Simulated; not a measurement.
Born–Oppenheimer molecular dynamics of BFH₃N (6 atoms, charge 0, multiplicity 1). It starts from a relaxed structure.

Computed with RKS PBE0-D4/def2-SVP.

- ensemble: NVE (velocity Verlet)
- time step: 0.25 fs
- steps asked: 250
- starting velocities drawn for: 300 K
- seed: 850442

Frames 1.25 fs apart, positions in Å, forces in eV/Å.

Velocities at 25 fs (Å/ps):

```
B 0.47 6.74 -1.96
H -0.05 -5.13 5.28
N -1.55 -3.21 1.21
H 1.22 -6.11 -15.50
H -1.25 23.59 14.41
F 0.88 -2.12 0.00
```

```xyz
6
Properties=species:S:1:pos:R:3:forces:R:3 time_fs=25 energy_less_start_eV=0.055 T=195
B 0.073 -0.018 -0.038 -0.21 0.20 -0.85
H -0.058 -0.671 0.967 0.05 0.13 0.17
N 1.295 0.001 -0.735 -0.53 -0.10 0.28
H 2.101 -0.510 -0.424 0.16 -0.26 0.37
H 1.445 0.344 -1.669 -0.27 0.42 -0.26
F -1.008 0.638 -0.533 0.81 -0.38 0.29
6
Properties=species:S:1:pos:R:3:forces:R:3 time_fs=26.25 energy_less_start_eV=0.044 T=214
B 0.074 -0.010 -0.041 -0.20 -0.27 -0.31
H -0.058 -0.676 0.974 0.07 0.32 -0.11
N 1.293 -0.003 -0.734 -0.36 -0.01 0.13
H 2.104 -0.519 -0.441 0.08 -0.23 0.38
H 1.442 0.377 -1.653 -0.24 0.39 -0.28
F -1.006 0.636 -0.533 0.65 -0.20 0.19
6
Properties=species:S:1:pos:R:3:forces:R:3 time_fs=27.5 energy_less_start_eV=0.038 T=226
B 0.074 -0.002 -0.044 -0.15 -0.69 0.17
H -0.057 -0.676 0.980 0.08 0.45 -0.31
N 1.291 -0.007 -0.732 0.00 0.11 -0.23
H 2.108 -0.532 -0.452 -0.17 -0.05 0.29
H 1.435 0.415 -1.641 -0.21 0.19 0.00
F -1.004 0.633 -0.533 0.45 -0.01 0.07
6
Properties=species:S:1:pos:R:3:forces:R:3 time_fs=28.75 energy_less_start_eV=0.040 T=222
B 0.074 0.005 -0.047 -0.07 -1.00 0.53
H -0.054 -0.670 0.981 0.07 0.47 -0.36
N 1.288 -0.011 -0.730 0.31 0.29 -0.63
H 2.109 -0.546 -0.459 -0.39 0.13 0.18
H 1.424 0.457 -1.629 -0.16 -0.08 0.33
F -1.002 0.630 -0.533 0.23 0.19 -0.05
6
Properties=species:S:1:pos:R:3:forces:R:3 time_fs=30 energy_less_start_eV=0.045 T=214
B 0.074 0.011 -0.050 0.06 -1.18 0.70
H -0.051 -0.656 0.977 0.03 0.38 -0.25
N 1.286 -0.015 -0.730 0.37 0.50 -0.87
H 2.105 -0.558 -0.462 -0.42 0.22 0.10
H 1.412 0.496 -1.612 -0.06 -0.31 0.49
F -1.000 0.627 -0.532 0.02 0.38 -0.18
6
Properties=species:S:1:pos:R:3:forces:R:3 time_fs=31.25 energy_less_start_eV=0.049 T=206
B 0.074 0.015 -0.051 0.20 -1.22 0.70
H -0.046 -0.638 0.969 -0.01 0.19 0.00
N 1.284 -0.018 -0.730 0.13 0.69 -0.86
H 2.094 -0.566 -0.465 -0.23 0.18 0.09
H 1.398 0.532 -1.588 0.09 -0.39 0.37
F -0.997 0.625 -0.532 -0.18 0.54 -0.29
6
Properties=species:S:1:pos:R:3:forces:R:3 time_fs=32.5 energy_less_start_eV=0.061 T=182
B 0.074 0.018 -0.051 0.31 -1.14 0.57
H -0.043 -0.616 0.962 -0.06 -0.04 0.32
N 1.282 -0.020 -0.731 -0.26 0.76 -0.63
H 2.081 -0.572 -0.465 0.09 0.05 0.11
H 1.386 0.561 -1.559 0.25 -0.29 0.01
F -0.995 0.622 -0.532 -0.33 0.67 -0.38
6
Properties=species:S:1:pos:R:3:forces:R:3 time_fs=33.75 energy_less_start_eV=0.084 T=138
B 0.074 0.018 -0.051 0.35 -1.02 0.42
H -0.040 -0.595 0.959 -0.10 -0.25 0.59
N 1.280 -0.021 -0.732 -0.56 0.69 -0.31
H 2.068 -0.578 -0.465 0.34 -0.04 0.13
H 1.378 0.587 -1.530 0.39 -0.11 -0.39
F -0.993 0.621 -0.533 -0.42 0.74 -0.43
6
Properties=species:S:1:pos:R:3:forces:R:3 time_fs=35 energy_less_start_eV=0.101 T=105
B 0.076 0.018 -0.050 0.27 -0.92 0.38
H -0.038 -0.578 0.965 -0.11 -0.36 0.68
N 1.278 -0.022 -0.734 -0.57 0.53 -0.10
H 2.061 -0.583 -0.462 0.38 0.01 0.08
H 1.375 0.611 -1.506 0.47 -0.01 -0.61
F -0.991 0.620 -0.533 -0.44 0.75 -0.43
6
Properties=species:S:1:pos:R:3:forces:R:3 time_fs=36.25 energy_less_start_eV=0.101 T=105
B 0.077 0.016 -0.049 0.09 -0.87 0.51
H -0.039 -0.566 0.980 -0.09 -0.32 0.53
N 1.274 -0.023 -0.736 -0.26 0.42 -0.12
H 2.059 -0.589 -0.458 0.21 0.19 -0.01
H 1.379 0.634 -1.491 0.46 -0.13 -0.51
F -0.990 0.620 -0.534 -0.41 0.72 -0.40
6
Properties=species:S:1:pos:R:3:forces:R:3 time_fs=37.5 energy_less_start_eV=0.094 T=119
B 0.079 0.013 -0.047 -0.16 -0.83 0.74
H -0.040 -0.558 1.004 -0.04 -0.20 0.20
N 1.271 -0.022 -0.739 0.18 0.42 -0.30
H 2.060 -0.591 -0.454 -0.01 0.37 -0.10
H 1.391 0.655 -1.484 0.37 -0.40 -0.22
F -0.988 0.620 -0.536 -0.33 0.63 -0.32
6
Properties=species:S:1:pos:R:3:forces:R:3 time_fs=38.75 energy_less_start_eV=0.090 T=126
B 0.080 0.009 -0.044 -0.42 -0.74 0.94
H -0.042 -0.554 1.030 0.02 -0.05 -0.18
N 1.268 -0.022 -0.741 0.52 0.46 -0.46
H 2.060 -0.588 -0.452 -0.12 0.44 -0.12
H 1.407 0.671 -1.480 0.22 -0.62 0.03
F -0.988 0.620 -0.538 -0.21 0.51 -0.21
```

Of the whole run (62 fs, mean temperature of the second half 150 K): The conserved energy stayed within 0.02 meV per atom of its start (net change 0.014 meV per atom), so the integration is sound. Over the second half the temperature averaged 0.50 of the 300 K drawn at the start: a run that starts near a minimum puts about half its kinetic energy into the potential. A run of 0.062 ps of so small a system gives no equilibrium averages.

Run time: 4.2 min on 1 thread of Arm Neoverse V2 (shared host), peak memory 0.098 GiB.
